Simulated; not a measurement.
Reactions of `C=CC(O)Cl`.

Calculated with an electronic-structure code (gas phase, PBE0-D4/def2-TZVP geometries, no zero-point term in ΔE). CCSD(T)/CBS is the MP2 limit (def2-TZVPP, def2-QZVPP) plus CCSD(T) − MP2 in def2-TZVPP, frozen cores. This one scheme is used for every species, atoms too. For atomizations the MP2-based limit and the directly extrapolated one differ by several kJ/mol either way, and by 10 to 25 for some Ge, Se and Sn compounds, so smaller differences from it don't rank the levels. Functionals use def2-TZVPP. No spin–orbit coupling; open shells (•) take unrestricted orbitals. Spin–orbit coupling would lower the free atoms: a little for C, Cl, O. Each species was taken in one conformer, which may not be the lowest.

```
                                reaction  PBE0-D4 (kJ/mol)  ωB97X-V (kJ/mol)
        `C=CC(O)Cl` + H₂ → `C=CCO` + HCl               -60               -61
    `C=CC(O)Cl` + H–F → `C=CC(O)F` + HCl                -6               -15
`C=CC(O)Cl` + CH₃OH → `C=CC(Cl)OC` + H₂O               -19               -19
  `C=CC(O)Cl` + HCl → `OC(Cl)Cl` + `C=C`                36                36
   `C=CC(O)Cl` + H₂O → `OC(O)Cl` + `C=C`                25                19
    `C=CC(O)Cl` → 3 C• + Cl• + 5 H• + O•              3965              3933
   `C=CC(O)Cl` + H–F → `C=CC(F)Cl` + H₂O                 7                 3
```

(1) Give the CCSD(T)/CBS values in the same order. (Estimate.)

Largest T1 diagnostic: 0.012, for `C=CC(O)F`.

Results:

(1) Computed: -63, -1, -24, 39, 31, 3933, 8 kJ/mol.

Wall-clock times of runs on species here (2 to 10 atoms): CCSD(T)/def2-QZVPP single point (6 runs), 0.15 to 87 s each on 2 threads, plus one NVIDIA H100 GPU for one of the runs; PBE0-D4/def2-TZVP vibrational analysis (11 runs), 0.15 s to 2.5 min each on 2 to 4 threads. They ran on various AMD EPYC, Arm Neoverse and Intel Xeon processors (where recorded). Some hosts and some GPUs were shared with other jobs. The program was a development build.
